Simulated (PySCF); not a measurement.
# How good is the calculation?

Geometry:
| atom | x (Å) | y (Å) | z (Å) |
| --- | --- | --- | --- |
| C1 | -2.122 | -0.201 | 0.038 |
| C2 | -1.140 | -0.073 | -1.113 |
| N3 | 0.226 | -0.356 | -0.731 |
| C4 | 1.006 | 0.579 | -0.135 |
| C5 | 2.366 | 0.102 | 0.309 |
| O6 | 0.633 | 1.724 | 0.039 |
| H7 | -2.109 | -1.211 | 0.455 |
| H8 | -1.866 | 0.505 | 0.829 |
| H9 | -3.138 | 0.014 | -0.299 |
| H10 | -1.159 | 0.945 | -1.508 |
| H11 | -1.407 | -0.750 | -1.928 |
| H12 | 0.561 | -1.301 | -0.785 |
| H13 | 2.349 | -0.054 | 1.390 |
| H14 | 2.679 | -0.825 | -0.174 |
| H15 | 3.095 | 0.884 | 0.100 |

Measured values that the calculation should reproduce: δ 13C C2 34.4; C1 14.6; δ 1H H10/H11 3.26; H7/H8/H9 1.14 ppm (measured; solution, not stated per compound (mostly CDCl3 or CCl4); Pretsch, Buehlmann, Badertscher, Structure Determination of Organic Compounds, 4th ed. (2009)).

PySCF 2.14.0 with density-fitted response routines calculation with GIAO B97-2/pcSseg-2 shieldings and PBE0-D3(BJ)/def2-TZVP structure; one computed conformer, non-relativistic Hamiltonian, equivalent nuclei averaged, in vacuum.

Problem. Set the calculated values beside the experiment.

Solution. 
Reference values: measured (solution, not stated per compound (mostly CDCl3 or CCl4); Pretsch, Buehlmann, Badertscher, Structure Determination of Organic Compounds, 4th ed. (2009)).
| atoms | quantity | reference | computed | computed, scaled |
| --- | --- | --- | --- | --- |
| C2 | δ 13C | 34.4 | 38.8 | 35.3 |
| C1 | δ 13C | 14.6 | 17.6 | 15.0 |
| H10/H11 | δ 1H | 3.26 | 3.23 | 3.17 |
| H7/H8/H9 | δ 1H | 1.14 | 1.03 | 1.11 |

Computed shifts are σ(ref) − σ with the named reference compound (TMS for H and C) calculated as an isolated molecule at the same level. The measured values may be among those fitted. Scaled to experiment by linear calibration (H and C: mostly CDCl3 data, vs TMS): 13C: δ = 176.83 − 0.965σ (rms 2.0 ppm, 507 shifts, 2.1 ppm with the 1 outlier that the fit left out); 1H: δ = 29.81 − 0.938σ (rms 0.14 ppm, 293 shifts, 0.16 ppm with the 4 outliers that the fit left out). A few per cent of atoms miss by over 2 rms, more outside the fitted compound classes. H not on carbon is unscaled (vs computed TMS).

Problem. How far are the unscaled 13C shifts from the references?

Solution. Mean signed difference +3.70 ppm, mean absolute 3.70 ppm over 2 comparisons; the largest is +4.4 ppm at C2 (sp3 CH2 bonded to N).

Problem. How far are the unscaled 1H shifts from the references?

Solution. Mean signed difference -0.07 ppm, mean absolute 0.07 ppm over 2 comparisons; the largest is -0.11 ppm at H7/H8/H9 (hydrogen on a methyl carbon).

The protons averaged at δ 3.23 differ by 1.5 ppm in this conformer, so that average is uncertain.

Time and hardware: the B97-2/pcSseg-2 NMR shielding run behind this (15 atoms in its input) took 49 s on one thread of Arm Neoverse V1, with a peak memory of 1.4 GiB. The host was shared with other jobs, which can slow a run.
